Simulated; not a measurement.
**Interaction energy ladder**

The pair of CO2 (SMILES O=C=O, atoms 1–3) and CH3Cl (SMILES CCl, atoms 4–8), both closed shells, in one local arrangement (a lower one may exist), relaxed at PBE0-D4/def2-TZVP:

| atom | x (Å) | y (Å) | z (Å) |
| --- | --- | --- | --- |
| O1 | 0.0453 | 1.3004 | -2.8508 |
| C2 | 0.2661 | 0.2751 | -2.3659 |
| O3 | 0.4928 | -0.7609 | -1.9006 |
| C4 | -0.1330 | -0.2939 | 1.4893 |
| Cl5 | -0.4629 | 1.2636 | 0.7028 |
| H6 | -1.0468 | -0.6381 | 1.9677 |
| H7 | 0.6497 | -0.1465 | 2.2295 |
| H8 | 0.1889 | -0.9999 | 0.7279 |

Program: an electronic-structure code. Basis: def2-TZVPPD, with def2-QZVPPD for the basis limit. Cores are frozen in the correlated methods. B3LYP uses VWN-RPA correlation. Extrapolation: Hartree–Fock as exp(−7.88 √X), correlation as X^−2.97. Interaction energies count from these two fragments, frozen as in the pair, with the counterpoise correction; negative means bound.

Problem. What is the interaction energy by CCSD(T) at an estimated basis limit (MP2 extrapolated from triple and quadruple zeta, plus CCSD(T) − MP2 in triple zeta)? (To be estimated.)

Solution. By the calculation: -2.34 kcal/mol. Hartree–Fock alone gives -0.47 kcal/mol at the basis limit. It counts from the two fragments frozen as in the pair.

The same quantity by other methods in triple zeta, and each one's difference from that estimate:
```
   method  E_int (kcal/mol)  difference
   PBE-D4             -2.36       -0.02
revPBE-D4             -2.00        0.35
  BLYP-D4             -2.17        0.17
r2SCAN-D4             -2.37       -0.03
   B97M-V             -2.34        0.01
  PBE0-D4             -2.31        0.03
 B3LYP-D4             -2.36       -0.01
 HSE06-D4             -2.29        0.05
  wB97X-V             -2.38       -0.04
  wB97M-V             -2.37       -0.03
   B2PLYP             -1.35        1.00
       HF             -0.46        1.89
      MP2             -2.10        0.25
     CCSD             -1.73        0.61
  CCSD(T)             -2.00        0.35
```
Differences are method less estimate.

Problem. Which atoms make the shortest contact between the fragments?

Solution. O3 and H8, 2.66 Å apart.

Basis-set superposition shift (counterpoise-corrected less uncorrected): CCSD(T) 0.46; MP2 0.44; HF 0.04; PBE0-D4 0.05; wB97M-V 0.05 kcal/mol.

No T1 diagnostic of these runs exceeds 0.019.

For scale, one of the runs: CCSD(T)/def2-TZVPPD, 256 basis functions, launched by `dft run in.yaml --threads 4 --pin off --events-out ev --progress --plain --max-ram 9574MiB`. Hardware: 4 CPU threads of an Arm Neoverse V1, shared host. Wall time 2.5 min; peak host memory 5.9 GiB.
